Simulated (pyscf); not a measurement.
## Hydrogen abstraction: H₂N–SiH₂–Cl + H• → •HN–SiH₂–Cl + H₂

Gas phase, doublet surface, charge 0. Bonds broken: N1–H4. Bonds formed: H4–H8. PySCF, gas phase, ωB97X-D3(BJ)/def2-SVP geometries.

Transition state (Å):

```xyz
8

N      0.6993    -0.2868     0.2065
Si    -1.0285    -0.5041     0.0244
Cl    -2.1197     1.2489     0.2032
H      0.9229     0.0036     1.5293
H      1.0822     0.5605    -0.2273
H     -1.4872    -1.4382     1.0780
H     -1.2655    -1.0381    -1.3410
H      0.8584     0.4389     2.2878
```

One imaginary mode, 1173i cm⁻¹; descent along it reached the two sides named.

```csv
bond,change,reactant side (Å),saddle,product side
N1–H4,breaks,1.015,1.373,3.1
H4–H8,forms,3.0,0.877,0.761
```

Electronic energies relative to the separated reactants (eV):

```json
[
 {"level": "ωB97X-D3(BJ)/def2-TZVP", "barrier": "0.76", "reaction energy": "+0.43", "reverse barrier": "0.32"},
 {"level": "PBE/def2-TZVP", "barrier": "0.52", "reaction energy": "+0.44", "reverse barrier": "0.07"},
 {"level": "r²SCAN/def2-TZVP", "barrier": "0.47", "reaction energy": "+0.28", "reverse barrier": "0.19"},
 {"level": "B3LYP-D3(BJ)/def2-TZVP", "barrier": "0.50", "reaction energy": "+0.27", "reverse barrier": "0.23"},
 {"level": "PBE0-D3(BJ)/def2-TZVP", "barrier": "0.67", "reaction energy": "+0.48", "reverse barrier": "0.19"},
 {"level": "M06-2X/def2-TZVP", "barrier": "0.85", "reaction energy": "+0.48", "reverse barrier": "0.38"},
 {"level": "ωB97M-D3(BJ)/def2-TZVP", "barrier": "0.77", "reaction energy": "+0.44", "reverse barrier": "0.32"},
 {"level": "HF/def2-TZVP", "barrier": "1.20", "reaction energy": "+0.23", "reverse barrier": "0.97"}
]
```

With ωB97M-D3(BJ)/def2-TZVP energies and thermal terms (ideal gas, 1 atm, RRHO with modes under 100 cm⁻¹ raised to 100, one conformer, R ln 2 for chiral ones without a mode under 150 cm⁻¹), in eV:

```csv
T (K),ΔH‡,ΔG‡,ΔH,ΔG
298,0.67,0.97,+0.36,+0.29
600,0.65,1.28,+0.36,+0.22
900,0.64,1.60,+0.35,+0.15
1200,0.64,1.92,+0.34,+0.08
```

The same reactants have a lower exit, to H₂N–SiH•–Cl + H₂ (barrier +0.23 eV at ωB97M-D3(BJ)/def2-TZVP, against +0.77 eV here). •HN–SiH₂–Cl lies 0.87 eV over its isomer H₂N–SiH•–Cl (electronic energy, ωB97M-D3(BJ)/def2-TZVP). One saddle was located; it need not be the lowest between these sides. The angle at the transferred H is 158°.
